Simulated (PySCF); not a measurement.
Atoms are numbered as in `[N:1]#[C:2]/[CH:3]=[CH:4]\[C:5]#[N:6]`; H(Xn) means a hydrogen on atom n.

Averaged over atoms made equivalent by symmetry, fast rotation or ring inversion, one computed conformer, non-relativistic, no solvent model. σ from GIAO-PBE0/pcSseg-2; J: B3LYP/pcJ-2; geometry from PBE0-D3(BJ)/def2-TZVP; PySCF.

List the cross peaks expected in HSQC, COSY and HMBC spectra.

## Answers



HSQC (one-bond C–H):
| δH | δC | $^{1}J$(C,H) (Hz) |
| --- | --- | --- |
| 6.08 (H(C3)/H(C4)) | 128.8 (C3/C4) | 184 |

HMBC (two and three bonds, |J| ≥ 2.5 Hz):
| δH | δC [abs. J in Hz] |
| --- | --- |
| 6.08 (H(C3)/H(C4)) | 121.9 (C2/C5) [16.0] |

No COSY cross peaks are expected.

Referencing at the same level of theory: $^{1}$H (σ = 31.52 ppm) and $^{13}$C (σ = 186.03 ppm) against TMS.

Shifts are as computed. Against solution values, carbons near 30 ppm lie about +3 ppm off and those near 130 ppm about +9 ppm. Of 1211 compounds with measured shifts, 218 miss one by over three times the rms of a fit or turn the order of signals round; such compounds aren't used in these exercises.

Wall-clock times with 8 atoms in the input: PBE0/pcSseg-2 NMR shielding, 32 s; B3LYP/pcJ-2 indirect spin-spin coupling, 1.7 min. They ran on one thread of Arm Neoverse N1. This isn't a like-for-like benchmark. The hosts were shared with other jobs, which can slow a run.
